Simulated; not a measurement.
Input (r2SCANh/def2-TZVPD):

Input:
```yaml
crystal:
  periodic: [false, false, false]
  atoms:
    - {symbol: N, position_ang: [-0.00000000, -0.00000000, -0.61062678]}
    - {symbol: O, position_ang: [0.00000000, 0.00000000, 0.53429844]}
basis:
  gaussian:
    orbitals: def2-TZVPD
hamiltonian:
  xc: {name: r2SCANh}
magnetization: {spin_polarized: true, initial_magnetization: 1}
output: {forces: true}
```

End of the output:

```
integrals: 0.01 GiB planned
363 factors; their error is unknown
mean field: 0.19 GiB planned
mean field evaluation 1: about -3533.3401 eV, gradient 1.5e1 eV
mean field evaluation 2: about -3533.3271 eV, gradient 1.5e1 eV
mean field evaluation 4: about -3534.0048 eV, gradient 8.5e-1 eV
mean field evaluation 8: about -3534.0150 eV, gradient 2.9e-2 eV
mean field evaluation 16: about -3534.0151 eV, gradient 1.6e-5 eV
mean field -3534.01506181 eV, -129.8726580799 hartree, gradient 1.6e-5 eV, S^2 0.754558; 0 other end points of the search recorded, 0 dependent functions left out
the calculation of the forces begins
reference -3534.01506987 eV, -129.8726583763 hartree; 8, 7 occupied and 69, 70 virtual orbitals, 363 factors
Total energy: -3534.01506987 eV, -129.8726583763 hartree
Atom 0 at    -0.000000    -0.000000    -0.610627 Å, force     0.000000     0.000000     0.291710 eV/Å
Atom 1 at     0.000000     0.000000     0.534298 Å, force    -0.000000    -0.000000    -0.291710 eV/Å
Dipole moment:     0.000000    -0.000000     0.027993 e Å
```
